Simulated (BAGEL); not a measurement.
# C2H4F2O (SMILES COC(F)F) at RI-MP2/cc-pVDZ (density fitting with qzvpp-jkfit)

Aim: the energy change on altering one bond length of C2H4F2O at RI-MP2/cc-pVDZ (density fitting with qzvpp-jkfit), from 2 runs. 

The results are computed with BAGEL 1.2.2.

### 1 The structure to begin with

The species is C2H4F2O (9 atoms), meant as a singlet with charge 0. As SMILES, `COC(F)F`. The shape is that of a PBE0-D4/def2-TZVP optimisation. This is one conformer, not always the lowest.

Bond lengths: C1–O2 1.417 Å, O2–C3 1.349 Å, C3–F4 1.360 Å, C3–F5 1.336 Å, C1–H6 1.096 Å, C1–H7 1.088 Å, C1–H8 1.093 Å, C3–H9 1.099 Å. Some angles: C1–O2–C3 113.9°, O2–C3–F4 111.2°, O2–C3–F5 107.6°, F4–C3–F5 107.4°, O2–C1–H6 110.9°, O2–C1–H7 106.4°, O2–C1–H8 111.2°, O2–C3–H9 113.6°, F4–C3–H9 107.3°, F5–C3–H9 109.7°.

### 2 A single-point energy at RI-MP2/cc-pVDZ (density fitting with qzvpp-jkfit)

File input.json:

```json
{ "bagel" : [

{
  "title" : "molecule",
  "basis" : "cc-pvdz.json",
  "df_basis" : "qzvpp-jkfit",
  "angstrom" : true,
  "geometry" : [
    { "atom" : "C", "xyz" : [   -0.560000,   -0.363900,   -0.987900 ] },
    { "atom" : "O", "xyz" : [    0.678700,    0.036200,   -0.429000 ] },
    { "atom" : "C", "xyz" : [    0.604600,    0.382100,    0.873300 ] },
    { "atom" : "F", "xyz" : [    0.382200,   -0.706300,    1.658700 ] },
    { "atom" : "F", "xyz" : [    1.789300,    0.891600,    1.222900 ] },
    { "atom" : "H", "xyz" : [   -1.321600,    0.411900,   -0.848400 ] },
    { "atom" : "H", "xyz" : [   -0.385900,   -0.506900,   -2.051900 ] },
    { "atom" : "H", "xyz" : [   -0.908700,   -1.300000,   -0.545200 ] },
    { "atom" : "H", "xyz" : [   -0.190200,    1.108900,    1.090500 ] }
  ]
},
{
  "title" : "hf"
},
{
  "title" : "mp2",
  "ncore" : 5
}

]}
```

The basis set cc-pVDZ is read from a file made from the Basis Set Exchange's data (not shown).

Command:

```console
$ BAGEL_NUM_THREADS=1 BAGEL input.json > input.out
```

Standard output:

```text
* using 1 threads per process

  ===============================================================
  ===============================================================

  *** Geometry ***

  { "atom" : "C", "xyz" : [     -1.058247,     -0.687671,     -1.866860 ] },
  { "atom" : "O", "xyz" : [      1.282557,      0.068408,     -0.810693 ] },
  { "atom" : "C", "xyz" : [      1.142528,      0.722064,      1.650298 ] },
  { "atom" : "F", "xyz" : [      0.722253,     -1.334714,      3.134489 ] },
  { "atom" : "F", "xyz" : [      3.381287,      1.684880,      2.310946 ] },
  { "atom" : "H", "xyz" : [     -2.497462,      0.778378,     -1.603244 ] },
  { "atom" : "H", "xyz" : [     -0.729245,     -0.957902,     -3.877529 ] },
  { "atom" : "H", "xyz" : [     -1.717194,     -2.456644,     -1.030279 ] },
  { "atom" : "H", "xyz" : [     -0.359426,      2.095517,      2.060746 ] },

  Number of auxiliary basis functions:      453

  Since a DF basis is specified, we compute 2- and 3-index integrals:
    o Being stored without compression. Storage requirement is 0.029 GB

  Number of basis functions:       90
  Number of electrons      :       42

    * METHOD: MOLECULE                             0.19

  *** RHF ***

  === Nuclear Repulsion ===
   198.9479422705

      * DIIS with orbital gradients will be used.

  === RHF iteration (cc-pvdz.json) ===
      0       -351.58456283          0.01547226           0.06
      1       -351.75150434          0.00999596           0.05
      2       -351.81796102          0.00121937           0.05
      3       -351.81967073          0.00024393           0.05
      4       -351.81972469          0.00006774           0.05
      5       -351.81973135          0.00001726           0.05
      6       -351.81973195          0.00000550           0.05
      7       -351.81973198          0.00000180           0.05
      8       -351.81973199          0.00000053           0.05
      9       -351.81973199          0.00000020           0.05
     10       -351.81973199          0.00000004           0.05
     11       -351.81973199          0.00000001           0.05
     12       -351.81973199          0.00000000           0.05
    * SCF iteration converged.

    * Permanent dipole moment:
           (    1.132278,    -0.195859,     0.547461) a.u.

    * METHOD: HF                                   0.82

  *** RHF ***

  === Nuclear Repulsion ===
   198.9479422705

      * DIIS with orbital gradients will be used.

  === RHF iteration (cc-pvdz.json) ===
      0       -351.81973199          0.00000000           0.05
    * SCF iteration converged.

    * Permanent dipole moment:
           (    1.132278,    -0.195859,     0.547461) a.u.

  === DF-MP2 calculation ===

    * freezing 5 orbitals
    * 3-index integral transformation done
    * assembly done

      MP2 correlation energy:   -0.8301108075      0.05

      MP2 total energy:       -352.6498427958

    * METHOD: MP2                                  0.18

  ===============================================================
```

Wall time 1.3 s (1 thread of Arm Neoverse V2, shared host).

### 3 The distorted shape, same level

File mp2.json:

```json
{ "bagel": [

{
  "title": "molecule",
  "basis": "cc-pvdz.json",
  "df_basis": "qzvpp-jkfit",
  "angstrom": true,
  "geometry": [
    { "atom": "C", "xyz": [      -0.448805,       0.180274,      -1.380581 ] },
    { "atom": "O", "xyz": [       0.789895,       0.580374,      -0.821681 ] },
    { "atom": "C", "xyz": [       0.715795,       0.926274,       0.480619 ] },
    { "atom": "F", "xyz": [       0.382200,      -0.706300,       1.658700 ] },
    { "atom": "F", "xyz": [       1.900495,       1.435774,       0.830219 ] },
    { "atom": "H", "xyz": [      -1.210405,       0.956074,      -1.241081 ] },
    { "atom": "H", "xyz": [      -0.274705,       0.037274,      -2.444581 ] },
    { "atom": "H", "xyz": [      -0.797505,      -0.755826,      -0.937881 ] },
    { "atom": "H", "xyz": [      -0.079005,       1.653074,       0.697819 ] }
  ]
},

{ "title": "hf" },

{ "title": "mp2", "ncore": 5 }

]}
```

The basis set cc-pVDZ is read from a file made from the Basis Set Exchange's data (not shown).

Command:

```console
$ BAGEL_NUM_THREADS=1 BAGEL mp2.json > mp2.out
```

Standard output:

```text
* using 1 threads per process

  ===============================================================
  ===============================================================

  *** Geometry ***

  { "atom" : "C", "xyz" : [     -0.848119,      0.340668,     -2.608920 ] },
  { "atom" : "O", "xyz" : [      1.492685,      1.096748,     -1.552752 ] },
  { "atom" : "C", "xyz" : [      1.352657,      1.750404,      0.908238 ] },
  { "atom" : "F", "xyz" : [      0.722253,     -1.334714,      3.134489 ] },
  { "atom" : "F", "xyz" : [      3.591415,      2.713220,      1.568887 ] },
  { "atom" : "H", "xyz" : [     -2.287334,      1.806718,     -2.345303 ] },
  { "atom" : "H", "xyz" : [     -0.519117,      0.070438,     -4.619589 ] },
  { "atom" : "H", "xyz" : [     -1.507066,     -1.428304,     -1.772338 ] },
  { "atom" : "H", "xyz" : [     -0.149298,      3.123857,      1.318687 ] },

  Number of auxiliary basis functions:      453

  Since a DF basis is specified, we compute 2- and 3-index integrals:
    o Being stored without compression. Storage requirement is 0.029 GB

  Number of basis functions:       90
  Number of electrons      :       42

    * METHOD: MOLECULE                             0.19

  *** RHF ***

  === Nuclear Repulsion ===
   181.8557783687

      * DIIS with orbital gradients will be used.

  === RHF iteration (cc-pvdz.json) ===
      0       -351.34598243          0.01817391           0.06
      1       -351.48397369          0.01599161           0.05
      2       -351.69153489          0.00204188           0.05
      3       -351.69536800          0.00099122           0.05
      4       -351.69647397          0.00023649           0.05
      5       -351.69659183          0.00010013           0.05
      6       -351.69661371          0.00004154           0.05
      7       -351.69661861          0.00001262           0.05
      8       -351.69661885          0.00000561           0.05
      9       -351.69661889          0.00000194           0.05
     10       -351.69661890          0.00000090           0.05
     11       -351.69661890          0.00000030           0.05
     12       -351.69661890          0.00000012           0.05
     13       -351.69661890          0.00000005           0.05
     14       -351.69661890          0.00000002           0.05
     15       -351.69661890          0.00000001           0.06
    * SCF iteration converged.

    * Permanent dipole moment:
           (    0.985976,    -1.268661,     1.555000) a.u.

    * METHOD: HF                                   0.96

  *** RHF ***

  === Nuclear Repulsion ===
   181.8557783687

      * DIIS with orbital gradients will be used.

  === RHF iteration (cc-pvdz.json) ===
      0       -351.69661890          0.00000001           0.05
    * SCF iteration converged.

    * Permanent dipole moment:
           (    0.985976,    -1.268661,     1.555000) a.u.

  === DF-MP2 calculation ===

    * freezing 5 orbitals
    * 3-index integral transformation done
    * assembly done

      MP2 correlation energy:   -0.8564688374      0.05

      MP2 total energy:       -352.5530877391

    * METHOD: MP2                                  0.17

  ===============================================================
```

Run time: 1.4 s. Hardware: 1 thread of Arm Neoverse V2, shared host.

### 4 What came out

Level: RI-MP2/cc-pVDZ (density fitting with qzvpp-jkfit), 5 core orbitals frozen.

| quantity | value |
| --- | --- |
| first shape: total energy | -352.64984 Eh |
| first shape: correlation energy (5 core orbitals frozen) | -830.1 mEh |
| distorted shape: total energy | -352.55309 Eh |
| distorted shape: correlation energy (5 core orbitals frozen) | -856.5 mEh |
| energy change with the C3–F4 bond stretched from 1.360 to 2.041 Å | 2.633 eV |

What this shows: One bond (distorted shape) is far stretched, which a spin-restricted single reference describes badly; perturbation theory on it can break down and give far too much correlation. With the C3–F4 bond stretched from 1.360 to 2.041 Å the energy rises by 2.63 eV (254 kJ/mol). The first shape isn't relaxed at this level, so the change isn't measured from a minimum. A restricted reference can't describe the breaking bond well at this length.
